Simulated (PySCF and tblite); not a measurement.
Values are calculated unless marked as measured or tabulated.
C3H8O2, numbered as in [CH3:1][O:2][CH2:3][CH2:4][OH:5].

Level: PBE0-D3(BJ)/def2-TZVP//PBE0-D3(BJ)/def2-SVP, thermal terms from GFN2-xTB, symmetry numbers and mirror pairs counted. Conformers within 4 kcal/mol (GFN2-xTB free energy) were kept, 7 at most. Run with PySCF (density fitting) and tblite.

Rotational constants are equilibrium values for the commonest isotopes; dipoles come from the energy level named.

Torsions listed: C1–O2–C3–C4, O2–C3–C4–O5, C3–C4–O5–H5. Of a mirror pair one member is shown.

| conformer | shape | symmetry |
| --- | --- | --- |
| 1 | -173°, 58°, -48° | C1 (pair) |
| 2 | 82°, 52°, -39° | C1 (pair) |
| 3 | 180°, 179°, 68° | C1 (pair) |
| 4 | -76°, 70°, 62° | C1 (pair) |
| 5 | -83°, -177°, 178° | C1 (pair) |
| 6 | 79°, 178°, -66° | C1 (pair) |

Not shown: 1 more, 0.1 % in all.

Q: Give the rotational constants and dipole components, as needed to look for these species in a jet-cooled rotational spectrum.

A: 
```tsv
conformer	A (MHz)	B (MHz)	C (MHz)	abs μa (D)	abs μb (D)	abs μc (D)	κ	Ic−Ia−Ib (u Å²)
1	12830	2851	2540	2.09	1.03	0.10	-0.94	-17.7
2	9744	3243	2988	1.80	0.84	1.15	-0.92	-38.6
3	22551	2163	2061	1.10	1.15	1.18	-0.99	-10.9
4	8359	3716	2858	0.55	0.31	1.79	-0.69	-19.6
5	15443	2433	2317	0.35	1.82	0.26	-0.98	-22.3
6	15180	2435	2299	0.33	0.32	0.06	-0.98	-21.0
```

Q: Which type of transition is strongest for conformer 1?

A: a-type, since that component is clearly the largest; the top is near-prolate.

Timing: the run behind this (13 atoms in its input) took 2.4 min of wall time on one thread of Arm Neoverse V2. The host was shared with other jobs, which can slow a run.
